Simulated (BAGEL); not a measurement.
# singlet [C2H3]+ at 5 levels

We compute a comparison of 5 runs (HF/def2-TZVPP, B3LYP/6-31G*, B3LYP/def2-TZVPP, PBE0/def2-TZVPP, RI-MP2/def2-TZVPP) of singlet [C2H3]+. 

The calculation is run with BAGEL 1.2.2.

### 1 The system as given

[C2H3]+: 5 atoms, total charge +1, spin state singlet. SMILES of the parent species: `[CH]=C`. The shape is that of a GFN2-xTB optimisation. That shape belongs to the parent species and isn't relaxed for this state.

Bond lengths: C1–C2 1.288 Å, C1–H3 1.065 Å, C2–H4 1.094 Å, C2–H5 1.082 Å. Angles: C1–C2–H4 124.3°, C1–C2–H5 122.2°, C2–C1–H3 139.3°, H4–C2–H5 113.5°.

### 2 The energy at HF/def2-TZVPP (density fitting with qzvpp-jkfit) (run 1)

input.json reads:

```json
{ "bagel" : [

{
  "title" : "molecule",
  "basis" : "tzvpp",
  "df_basis" : "qzvpp-jkfit",
  "angstrom" : true,
  "geometry" : [
    { "atom" : "C", "xyz" : [       0.488520,      -0.426400,       0.565940 ] },
    { "atom" : "C", "xyz" : [      -0.135750,       0.376760,      -0.223760 ] },
    { "atom" : "H", "xyz" : [       0.488770,      -1.456780,       0.834720 ] },
    { "atom" : "H", "xyz" : [      -0.941450,       0.075310,      -0.899950 ] },
    { "atom" : "H", "xyz" : [       0.099910,       1.431120,      -0.276960 ] }
  ]
},

{
  "title" : "hf",
  "charge" : 1
},

{
  "title" : "print",
  "file" : "orbitals.molden",
  "orbitals" : true
}

]}
```

Started as:

```console
$ BAGEL_NUM_THREADS=1 BAGEL input.json > input.out
```

The log of the run:

```text
* using 1 threads per process

  ===============================================================
  ===============================================================

  *** Geometry ***

  { "atom" : "C", "xyz" : [      0.923169,     -0.805779,      1.069472 ] },
  { "atom" : "C", "xyz" : [     -0.256530,      0.711973,     -0.422845 ] },
  { "atom" : "H", "xyz" : [      0.923641,     -2.752915,      1.577392 ] },
  { "atom" : "H", "xyz" : [     -1.779083,      0.142315,     -1.700659 ] },
  { "atom" : "H", "xyz" : [      0.188803,      2.704425,     -0.523379 ] },

  Number of auxiliary basis functions:      204

  Since a DF basis is specified, we compute 2- and 3-index integrals:
    o Being stored without compression. Storage requirement is 0.018 GB

  Number of basis functions:      104
  Number of electrons      :       15

    * METHOD: MOLECULE                             0.04

  *** RHF ***

  === Nuclear Repulsion ===
    28.7401585477

      * DIIS with orbital gradients will be used.

  === RHF iteration (tzvpp) ===
      0        -76.99722167          0.01515740           0.01
      1        -77.06172320          0.00779280           0.01
      2        -77.07726780          0.00279113           0.01
[... 12 lines of this table left out ...]
     15        -77.08250609          0.00000001           0.01
    * SCF iteration converged.

    * Permanent dipole moment:
           (   -0.080119,     0.199930,    -0.127729) a.u.

    * METHOD: HF                                   0.13

    * METHOD: PRINT                                0.01

  ===============================================================
```

It took 0.36 s on 1 thread of AMD EPYC 9R45 (Zen 5), shared host.

### 3 The energy at B3LYP/6-31G(d) (density fitting with qzvpp-jkfit, spherical functions) (run 2)

job.json reads:

```json
{ "bagel" : [

{
  "title" : "molecule",
  "basis" : "6-31gs.json",
  "df_basis" : "qzvpp-jkfit",
  "angstrom" : "true",
  "geometry" : [
    { "atom" : "C", "xyz" : [       0.488520,      -0.426400,       0.565940 ] },
    { "atom" : "C", "xyz" : [      -0.135750,       0.376760,      -0.223760 ] },
    { "atom" : "H", "xyz" : [       0.488770,      -1.456780,       0.834720 ] },
    { "atom" : "H", "xyz" : [      -0.941450,       0.075310,      -0.899950 ] },
    { "atom" : "H", "xyz" : [       0.099910,       1.431120,      -0.276960 ] }
  ]
},

{
  "title" : "ks",
  "xc_func" : "b3lyp",
  "charge" : 1
},

{
  "title" : "print",
  "file" : "orbitals.molden",
  "orbitals" : "true"
}

]}
```

The basis set 6-31G* is read from a file made from the Basis Set Exchange's data (not shown).

Started as:

```console
$ BAGEL_NUM_THREADS=1 BAGEL job.json > job.out
```

The log of the run:

```text
* using 1 threads per process

  ===============================================================
  ===============================================================

  *** Geometry ***

  { "atom" : "C", "xyz" : [      0.923169,     -0.805779,      1.069472 ] },
  { "atom" : "C", "xyz" : [     -0.256530,      0.711973,     -0.422845 ] },
  { "atom" : "H", "xyz" : [      0.923641,     -2.752915,      1.577392 ] },
  { "atom" : "H", "xyz" : [     -1.779083,      0.142315,     -1.700659 ] },
  { "atom" : "H", "xyz" : [      0.188803,      2.704425,     -0.523379 ] },

  Number of auxiliary basis functions:      204

  Since a DF basis is specified, we compute 2- and 3-index integrals:
    o Being stored without compression. Storage requirement is 0.002 GB

  Number of basis functions:       34
  Number of electrons      :       15

    * METHOD: MOLECULE                             0.02

  *** Kohn-Sham DFT ***

    * Removing 7005 points whose weight is below 1.00e-10
    * Grid points: 67525

  === Nuclear Repulsion ===
    28.7401585477

       - DIIS with orbital gradients will be used.

  === KS iteration (b3lyp / 6-31gs.json) ===
      0        -67.83266126          0.21440783           0.04
      1        -71.23994338          0.14651713           0.04
      2        -74.88045236          0.17118250           0.03
[... 11 lines of this table left out ...]
     14        -77.55309368          0.00000000           0.03
    * SCF iteration converged.

    * Permanent dipole moment:
           (   -0.020236,     0.181097,    -0.066427) a.u.

    * METHOD: KS                                   0.61

    * METHOD: PRINT                                0.00

  ===============================================================
```

It took 0.8 s on 1 thread of AMD EPYC 9R45 (Zen 5), shared host; peak memory 0.13 GiB.

Runs 3 to 4 aren't shown in full; the table further down has their settings and results.

### 4 A single-point energy at RI-MP2/def2-TZVPP (density fitting with qzvpp-jkfit) (run 5)

input.json reads:

```json
{ "bagel": [

{
  "title": "molecule",
  "basis": "tzvpp",
  "df_basis": "qzvpp-jkfit",
  "angstrom": true,
  "geometry": [
    { "atom": "C", "xyz": [    0.488520,   -0.426400,    0.565940 ] },
    { "atom": "C", "xyz": [   -0.135750,    0.376760,   -0.223760 ] },
    { "atom": "H", "xyz": [    0.488770,   -1.456780,    0.834720 ] },
    { "atom": "H", "xyz": [   -0.941450,    0.075310,   -0.899950 ] },
    { "atom": "H", "xyz": [    0.099910,    1.431120,   -0.276960 ] }
  ]
},
{
  "title": "hf",
  "charge": 1
},
{
  "title": "mp2",
  "charge": 1,
  "ncore": 2
}

]}
```

Started as:

```console
$ BAGEL_NUM_THREADS=1 BAGEL input.json > input.out
```

The log of the run:

```text
* using 1 threads per process

  ===============================================================
  ===============================================================

  *** Geometry ***

[... 29 lines left out ...]
    * SCF iteration converged.
[... 1 line left out ...]
    * Permanent dipole moment:
[... 2 lines left out ...]
    * METHOD: HF                                   0.13

  *** RHF ***

  === Nuclear Repulsion ===
    28.7401585477

      * DIIS with orbital gradients will be used.

  === RHF iteration (tzvpp) ===
      0        -77.08250609          0.00000000           0.01
    * SCF iteration converged.

    * Permanent dipole moment:
           (   -0.080119,     0.199930,    -0.127729) a.u.

  === DF-MP2 calculation ===

    * freezing 2 orbitals
    * 3-index integral transformation done
    * assembly done

      MP2 correlation energy:   -0.2797572283      0.00

      MP2 total energy:        -77.3622633170

    * METHOD: MP2                                  0.02

  ===============================================================
```

Run time: 0.36 s. Hardware: 1 thread of AMD EPYC 9R45 (Zen 5), shared host.

### 5 The series

| run | level | frozen core orbitals | energy (Eh) | HOMO energy (eV) | LUMO energy (eV) | HOMO–LUMO gap (eV) | wall time |
| --- | --- | --- | --- | --- | --- | --- | --- |
| 1 | HF/def2-TZVPP (density fitting with qzvpp-jkfit) | – | -77.082506 | -19.64 | -7.44 | 12.20 | 0.36 s |
| 2 | B3LYP/6-31G* (density fitting with qzvpp-jkfit, spherical functions) | – | -77.553094 | -16.42 | -12.38 | 4.03 | 0.8 s |
| 3 | B3LYP/def2-TZVPP (density fitting with qzvpp-jkfit) | – | -77.586391 | -16.52 | -12.44 | 4.08 | 2.2 s |
| 4 | PBE0/def2-TZVPP (density fitting with qzvpp-jkfit) | – | -77.477067 | -16.76 | -12.15 | 4.61 | 2.2 s |
| 5 | RI-MP2/def2-TZVPP (density fitting with qzvpp-jkfit) | 2 | -77.362263 | – | – | – | 0.36 s |

### 6 Outcome

| quantity | value |
| --- | --- |
| run 5: total energy | -77.36226 Eh |
| run 5: correlation energy (2 core orbitals frozen) | -279.8 mEh |

**Reading.** Over runs 1, 2, 3, 4 the HOMO–LUMO gap runs from 4.03 eV (B3LYP/6-31G*) to 12.20 eV (HF/def2-TZVPP). The two ends differ in method and basis. Totals of different functionals can't be ranked against each other. All runs together took 5.9 s, the longest 2.2 s.
